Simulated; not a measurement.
`CSC(=O)O` + H₂ → `CSC=O` + H₂O at 298.15 K and 1 bar (hydrogenolysis of a C–O bond).

Computed with an electronic-structure code on PBE0-D4/def2-TZVP structures; ΔE is electronic, products minus reactants. CCSD(T)/CBS is the MP2 limit (def2-TZVPP, def2-QZVPP) plus CCSD(T) − MP2 in def2-TZVPP, frozen cores. This one scheme is used for every species. Each species was taken in one conformer, which may not be the lowest.

```tsv
species	CCSD(T)/CBS energy (Eh)	H − E (kJ/mol)	S (J/(mol·K))
`CSC(=O)O`	-626.64358	184.5	320.9
H₂	-1.17544	35.1	130.4
`CSC=O`	-551.44948	167.4	305.7
H₂O	-76.37941	66.4	188.7
```

H − E and S are ideal-gas, rigid-rotor, harmonic terms from PBE0-D4/def2-TZVP, for one conformer and one mirror image of each species. For small species the MP2-based limit differs from directly extrapolated CCSD(T) by up to some mEh (0.8 for H₂); such offsets cancel only in part. 1 Eh = 2625.50 kJ/mol, R = 8.31446 J/(mol·K).

Task: By hand: ΔE, ΔH, ΔS and ΔG.

Result: ΔE = (-551.44948) + (-76.37941) − (-626.64358) − (-1.17544) = -0.00987 Eh = -25.9 kJ/mol. Δ(H − E) = 167.4 + 66.4 − 184.5 − 35.1 = 14.2, so ΔH = -11.7 kJ/mol. ΔS = 305.7 + 188.7 − 320.9 − 130.4 = 43.1 J/(mol·K). ΔG = -11.7 − 298.15 × (43.1)/1000 = -24.6 kJ/mol.

Task: By hand: the equilibrium constant, and the temperature at which ΔG would vanish if ΔH and ΔS stayed fixed.

Result: log₁₀ K = −ΔG/(RT ln 10) = 4.3. ΔH and −TΔS have one sign here, so there is no such temperature.

TΔS isn't small against ΔH here. A doubt of 5 kJ/mol in ΔE shifts log₁₀ K by 0.9 here. Other conformers and mirror images would add mixing entropy, several J/(mol·K) or more a flexible species. These are equilibria of isolated gas molecules and say nothing of rates. Largest T1 diagnostic: 0.016 (customary marks: 0.02 for closed shells, 0.045 for open ones).

Wall-clock times of runs on species here (2 to 9 atoms): CCSD(T)/def2-QZVPP single point (2 runs), 0.15 to 1.4 s each; PBE0-D4/def2-TZVPP single point (4 runs), 0.05 to 4.9 s each; PBE0-D4/def2-TZVP relaxation (4 runs), 0.15 to 43 s each; CCSD(T)/def2-TZVPP single point (4 runs), 0.1 s to 3.3 min each; MP2/def2-QZVPP single point (2 runs), 17 to 39 s each; PBE0-D4/def2-TZVP vibrational analysis (4 runs), 0.15 s to 3.2 min each. They ran on 2 threads of Arm Neoverse V1 (where recorded). Some hosts were shared, and the program was a development build.
